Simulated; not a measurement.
Input:

Input:
```yaml
crystal:
  periodic: [false, false, false]
  atoms:
    - {symbol: Na, position_ang: [-0.00000000, -0.00000000, -2.00393830]}
    - {symbol: Na, position_ang: [0.00000000, 0.00000000, 2.00393830]}
basis:
  gaussian:
    orbitals: def2-TZVPD
hamiltonian:
  xc: {name: wB97X-V}
total_charge: 1
magnetization: {spin_polarized: true, initial_magnetization: 1}
output: {forces: true}
```

### Question
What final total energy does it print?

### Answer
-324.32376 Eh (wB97X-V/def2-TZVPD). The basis has 70 functions.
